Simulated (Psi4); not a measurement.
**CH3BCl (SMILES C[B]Cl): UCCSD/6-31G(d) (spherical functions, sweep point 3)**

What is the vertical electron affinity of CH3BCl at UCCSD/6-31G* (spherical functions, sweep point 3)? 

Program for the calculation: Psi4 1.11.

4 further runs of the same task are left out: 4 set aside as unsound or not needed.

### 1 The molecule

The species is CH3BCl (6 atoms), meant as a doublet with charge 0. SMILES: `C[B]Cl`. The coordinates come from a PBE0-D4/def2-TZVP relaxation.

Bond lengths: C1–B2 1.544 Å, B2–Cl3 1.727 Å, C1–H4 1.099 Å, C1–H5 1.095 Å, C1–H6 1.091 Å. Angles: C1–B2–Cl3 126.1°, B2–C1–H4 106.5°, B2–C1–H5 113.2°, B2–C1–H6 113.0°, H4–C1–H5 107.2°, H4–C1–H6 106.6°, H5–C1–H6 109.9°.

### 2 A single-point energy at UCCSD/6-31G(d) (spherical functions, sweep point 3)

The input, ch3bcl.dat:

```
memory 1600 mb

molecule {
  0 2
  C     -0.54783160     0.61453894    -0.59035044
  B      0.36906351    -2.00216483     0.31690707
  Cl     2.77374001    -2.56190171     2.45248656
  H     -2.02862099     1.21263725     0.73831600
  H      0.93390265     2.05753380    -0.54745366
  H     -1.42107405     0.55822510    -2.45739985
  units bohr
  symmetry c1
}

set basis 6-31G*
set reference uhf
set puream true
set scf_type pk
set num_frozen_docc 7
set d_convergence 0.0001
set e_convergence 0.0001
set maxiter 100

energy('ccsd')
print_variables()
```

Started as:

```sh
$ psi4 -n 1 ch3bcl.dat ch3bcl.out
```

ch3bcl.out:

```text
[...]
  Running in c1 symmetry.
[...]
  Nuclear repulsion =   76.029351733043185
[...]
  Multiplicity = 2
[...]
  Nalpha       = 16
  Nbeta        = 15
[...]
    Number of basis functions: 52
[...]
   @UHF iter   1:  -523.70109243685204   -5.39281e-01   5.67855e-03 ADIIS/DIIS
[...]
   @UHF iter   5:  -523.76241279356009   -5.15539e-05   4.17143e-05 DIIS
[...]
   @S^2 Observed:                7.531719298E-01
[...]
    Orbital Energies [Eh]
    ---------------------
    Alpha Occupied:
       1A   -104.819002     2A    -11.216041     3A    -10.560441
       4A     -8.029044     5A     -8.026245     6A     -8.025899
       7A     -7.667508     8A     -1.123101     9A     -0.971677
      10A     -0.660334    11A     -0.587734    12A     -0.570773
      13A     -0.542153    14A     -0.484759    15A     -0.480697
      16A     -0.332094
    Alpha Virtual:
      17A      0.095283    18A      0.247338    19A      0.261100
      20A      0.301072    21A      0.328367    22A      0.403701
      23A      0.526238    24A      0.579425    25A      0.599915
[...]
  @UHF Final Energy:  -523.76241279356009
   => Energetics <=
    Nuclear Repulsion Energy =             76.0293517330431854
    One-Electron Energy =                -871.8601997026109984
    Two-Electron Energy =                 272.0684351760077107
    Total Energy =                       -523.7624127935600882
  UHF NO Occupations:
  HONO-2 :   14  A 1.9996400
  HONO-1 :   15  A 1.9992046
[...]
 Multipole Moments:
 ------------------------------------------------------------------------------------
     Multipole            Electronic (a.u.)      Nuclear  (a.u.)        Total (a.u.)
 ------------------------------------------------------------------------------------
 L = 1.  Multiply by 2.5417464519 to convert [e a0] to [Debye]
 Dipole X            :          3.1766520           -3.5303973           -0.3537453
 Dipole Y            :         -4.5561837            4.9722252            0.4160415
 Dipole Z            :          2.8304584           -3.1260542           -0.2955958
 Magnitude           :                                                    0.6209695
[...]
      * MP2 total energy                      = -524.075650395650655
[...]
      * CCSD total energy                     = -524.111159782804407
[...]
```

Wall time 4.8 s (1 thread of Intel Xeon 6975P-C (Granite Rapids), shared host); peak memory 0.23 GiB.

### 3 The singlet anion

The input, calc.in:

```
memory 1600 mb

molecule system {
  -1 1
  C     -0.54783160     0.61453894    -0.59035044
  B      0.36906351    -2.00216483     0.31690707
  Cl     2.77374001    -2.56190171     2.45248656
  H     -2.02862099     1.21263725     0.73831600
  H      0.93390265     2.05753380    -0.54745366
  H     -1.42107405     0.55822510    -2.45739985
  units bohr
  symmetry c1
}

set {
  reference rhf
  puream true
  scf_type pk
  num_frozen_docc 7
  d_convergence 0.0001
  e_convergence 0.0001
}

energy("ccsd/6-31G*")
print_variables()
```

Started as:

```sh
$ psi4 -i calc.in -o calc.out -n 1
```

calc.out:

```text
[...]
  Running in c1 symmetry.
[...]
  Nuclear repulsion =   76.029351733043185
[...]
  Multiplicity = 1
[...]
  Nalpha       = 16
  Nbeta        = 16
[...]
    Number of basis functions: 52
[...]
   @RHF iter   1:  -523.57472381270759   -4.12913e-01   7.22974e-03 DIIS/ADIIS
[...]
   @RHF iter   5:  -523.67549444876113   -6.41195e-05   2.94849e-05 DIIS
[...]
    Orbital Energies [Eh]
    ---------------------
    Doubly Occupied:
       1A   -104.579625     2A    -10.992788     3A    -10.320861
       4A     -7.788834     5A     -7.787334     6A     -7.786480
       7A     -7.320867     8A     -0.877394     9A     -0.742166
      10A     -0.401713    11A     -0.356657    12A     -0.351581
      13A     -0.287991    14A     -0.253335    15A     -0.241037
      16A      0.042070
[...]
  @RHF Final Energy:  -523.67549444876113
   => Energetics <=
    Nuclear Repulsion Energy =             76.0293517330431854
    One-Electron Energy =                -879.3137563694695018
    Two-Electron Energy =                 279.6089101876652308
    Total Energy =                       -523.6754944487611283
[...]
 Multipole Moments:
 ------------------------------------------------------------------------------------
     Multipole            Electronic (a.u.)      Nuclear  (a.u.)        Total (a.u.)
 ------------------------------------------------------------------------------------
 L = 1.  Multiply by 2.5417464519 to convert [e a0] to [Debye]
 Dipole X            :          4.3477731           -3.5303973            0.8173757
 Dipole Y            :         -3.9802995            4.9722252            0.9919257
 Dipole Z            :          3.8096065           -3.1260542            0.6835523
 Magnitude           :                                                    1.4557690
[...]
      * MP2 total energy                      = -524.010561568064986
[...]
      * CCSD total energy                     = -524.051142135425152
[...]
```

It took 3.3 s on 1 thread of Intel Xeon 6975P-C (Granite Rapids), shared host; peak memory 0.23 GiB.

### 4 Results

Level: UCCSD/6-31G* (spherical functions, sweep point 3), 7 core orbitals frozen.

| quantity | value |
| --- | --- |
| doublet CH3BCl: total energy | -524.11116 Eh |
| doublet CH3BCl: HOMO energy (Hartree–Fock orbitals) (highest over α and β) | -9.04 eV |
| doublet CH3BCl: LUMO energy (Hartree–Fock orbitals) (lowest over α and β) | 2.59 eV |
| doublet CH3BCl: correlation energy (7 core orbitals frozen) | -348.7 mEh |
| doublet CH3BCl: ⟨S²⟩ of the reference determinant | 0.753 |
| doublet CH3BCl: T1 diagnostic | 0.019 |
| singlet anion: total energy | -524.05114 Eh |
| singlet anion: HOMO energy (Hartree–Fock orbitals) | 1.14 eV |
| singlet anion: LUMO energy (Hartree–Fock orbitals) | 10.32 eV |
| singlet anion: HOMO–LUMO gap (to an unbound level, set by the basis) | 9.18 eV |
| singlet anion: correlation energy (7 core orbitals frozen) | -375.6 mEh |
| singlet anion: T1 diagnostic | 0.013 |
| vertical electron affinity (to the singlet anion) | -1.633 eV |

The anion lies 1.63 eV (158 kJ/mol) above the neutral: the electron isn't bound at this level, and such a value depends on the basis. Without diffuse functions anions come out too high. The HOMO (singlet anion) lies at positive energy, 1.14 eV: the electron is unbound at this level or held by a compact basis; values depend on the basis.
